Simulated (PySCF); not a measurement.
1,2,4-triazine, C₃H₃N₃, SMILES c1cnncn1, point group Cs.

Level: PBE0/pcSseg-1 in PySCF (density fitting, grid level 2); geometry and Hessian at that level, cubic constants and property derivatives from steps of ±0.6 along each species' dimensionless normal coordinates, second-order vibrational perturbation theory. The parent has the commonest isotopes.

Equilibrium geometry (Å):

```tsv
atom	x	y	z
C1	-0.8412	-0.6444	0.1536
C2	-0.9636	0.7153	-0.1227
N3	0.1026	1.4802	-0.3200
N4	1.2985	0.9213	-0.2486
C5	1.3721	-0.3785	0.0173
N6	0.3512	-1.2105	0.2267
H7	-1.7135	-1.2783	0.3166
H8	-1.9293	1.2125	-0.1898
H9	2.3774	-0.7936	0.0660
```

Species: parent. Output of the displacement run:

```
mode    cm-1    km/mol   phi_rrr   E(+)/cm-1  E(-)/cm-1
  1    321.09    14.56       0.3      58.27      58.07
  2    384.14    14.46      -0.2      69.43      69.32
  3    630.78     2.43      -5.2     113.42     113.81
  4    738.08     3.14      -1.0     132.83     132.91
  5    801.43    10.80       0.2     144.43     144.19
  6    867.98     8.12       0.2     157.59     157.65
  7    995.11     0.02      -0.5     180.89     180.50
  8   1021.67     0.00       0.3     184.92     185.04
  9   1044.45     4.91    -147.8     182.76     193.41
 10   1076.32    17.58     -42.5     192.20     195.23
 11   1120.99     9.21      19.1     202.74     201.35
 12   1171.65    12.14     298.4     222.14     200.66
 13   1193.51     7.26      89.1     218.27     211.80
 14   1321.02    10.87     -24.2     237.10     238.98
 15   1408.87    34.88       1.9     253.86     253.85
 16   1486.71     1.47     -10.8     267.43     268.21
 17   1601.24    28.39      30.1     289.51     287.30
 18   1631.24    10.37    -107.6     289.91     297.64
 19   3178.32     6.33   -1735.1     514.71     639.25
 20   3209.43    10.27    -735.7     554.22     607.04
 21   3211.99     0.37    1419.5     632.22     530.20
```

For the shielding of C5 (σe = 19.54 ppm):

| mode | ω (cm⁻¹) | Σr φrrs (cm⁻¹) | ∂σ/∂q | ∂²σ/∂q² |
| --- | --- | --- | --- | --- |
| 1 | 321 | 0 | 0.001 | 0.107 |
| 2 | 384 | -1 | 0.000 | 0.421 |
| 3 | 631 | -32 | 0.624 | -0.261 |
| 4 | 738 | -4 | -1.382 | -0.391 |
| 5 | 801 | 1 | -0.001 | -1.977 |
| 6 | 868 | 1 | -0.001 | -0.510 |
| 7 | 995 | -3 | -0.001 | -1.121 |
| 8 | 1022 | 3 | 0.001 | -0.300 |
| 9 | 1044 | -884 | -4.652 | -0.074 |
| 10 | 1076 | -315 | 2.279 | -0.268 |
| 11 | 1121 | -51 | 3.751 | -0.022 |
| 12 | 1172 | 434 | 5.299 | 1.786 |
| 13 | 1194 | 188 | 3.532 | -0.011 |
| 14 | 1321 | 82 | -5.139 | -0.754 |
| 15 | 1409 | -42 | 6.435 | -0.855 |
| 16 | 1487 | -88 | -0.268 | -0.354 |
| 17 | 1601 | 19 | -1.447 | 0.708 |
| 18 | 1631 | -137 | -1.706 | -0.529 |
| 19 | 3178 | -349 | 0.044 | -0.025 |
| 20 | 3209 | -191 | 1.461 | -0.514 |
| 21 | 3212 | 834 | 2.645 | -1.042 |

Problem. Work out the zero-point average of this shielding.

Solution. With ⟨qs⟩ = −Σr φrrs/(4ωs) and ⟨qs²⟩ = 1/2: the mean displacements are 0.000, 0.000, 0.013, 0.001, 0.000, 0.000, 0.001, -0.001, 0.212, 0.073, 0.011, -0.093, -0.039, -0.016, 0.008, 0.015, -0.003, 0.021, 0.027, 0.015, -0.065. The anharmonic term Σ (∂σ/∂q)⟨q⟩ is -1.45 ppm, the harmonic term ¼ Σ ∂²σ/∂q² is -1.50 ppm, so ⟨σ⟩ = 16.59 ppm.

Of two timed runs behind this (inputs of 9 atoms), the shorter took 5.5 min of wall time and the longer 16 min, on one thread of AMD EPYC 7R13. The hosts were shared, so the times are rough.
